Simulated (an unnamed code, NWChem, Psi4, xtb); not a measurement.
**Ligand exchange: HCl + C3H9N → NH3 + C3H7Cl**

Species: HCl (hydrogen chloride), singlet; C3H9N (propylamine) `CCCN`, singlet; NH3 (ammonia) `N`, singlet; C3H7Cl (1-chloropropane) `CCCCl`, singlet. The partners trade Cl for NH2: H–Cl and C–NH2 bonds give way to H–NH2 and C–Cl.

Shapes, held fixed at every level: PBE0-D4/def2-TZVP. Flexible molecules stand in one conformer, not always the lowest. Programs: unnamed code, NWChem 7.3.0, Psi4 1.11, xtb 6.7.1. A level may come from different programs for different species; with the same settings they agree closely. Electronic energies: no zero-point or thermal term.

```json
{"level": "GFN0-xTB", "kind": "semi-empirical", "ΔE (kJ/mol)": "+80.4", "less CCSD(T)/CBS estimate": "+102.1"}
{"level": "r2SCAN-D4/def2-TZVPP", "kind": "meta-GGA", "ΔE (kJ/mol)": "-21.7", "less CCSD(T)/CBS estimate": "0.0"}
{"level": "B3LYP/6-31G* (Cartesian functions)", "kind": "global hybrid", "ΔE (kJ/mol)": "-20.4", "less CCSD(T)/CBS estimate": "+1.3"}
{"level": "B3LYP-D4/def2-TZVPP", "kind": "global hybrid", "ΔE (kJ/mol)": "-21.0", "less CCSD(T)/CBS estimate": "+0.7"}
{"level": "wB97X-V/def2-TZVPP", "kind": "range-separated hybrid", "ΔE (kJ/mol)": "-19.0", "less CCSD(T)/CBS estimate": "+2.7"}
{"level": "B2PLYP/def2-TZVPP", "kind": "double hybrid", "ΔE (kJ/mol)": "-21.0", "less CCSD(T)/CBS estimate": "+0.7"}
{"level": "CCSD(T)/def2-TZVPP", "kind": "coupled cluster or CI", "ΔE (kJ/mol)": "-17.2", "less CCSD(T)/CBS estimate": "+4.5"}
{"level": "CCSD/def2-TZVPP", "kind": "coupled cluster or CI", "ΔE (kJ/mol)": "-15.9", "less CCSD(T)/CBS estimate": "+5.8"}
{"level": "CCSD(T)/CBS estimate", "kind": "coupled cluster or CI", "ΔE (kJ/mol)": "-21.7", "less CCSD(T)/CBS estimate": "0.0"}
```

The highest level, CCSD(T)/CBS estimate, gives ΔE = -21.7 kJ/mol; the levels span -21.7 to +80.4. They disagree on the sign: 1 of 9 are positive. GFN0-xTB strays far from the other rows. The column of differences is taken from that level and isn't an error. No measured value is set beside it here. The CBS estimate extrapolates MP2 from def2-TZVPP and def2-QZVPP and adds CCSD(T) − MP2 in the triple-zeta set, cores frozen.

Timing: runs on various AMD EPYC, Arm Neoverse and Intel Xeon processors (where recorded). Among them: B3LYP-D4/def2-TZVPP single point in the unnamed code (4 runs, 2 to 13 atoms), 0.25 to 7 s each on 2 to 4 threads; CCSD(T)/def2-TZVPP single point in the unnamed code (4 runs, 2 to 13 atoms), 0.25 s to 7.6 min each on 2 to 4 threads. Some hosts were shared, and the unnamed code was a development build.
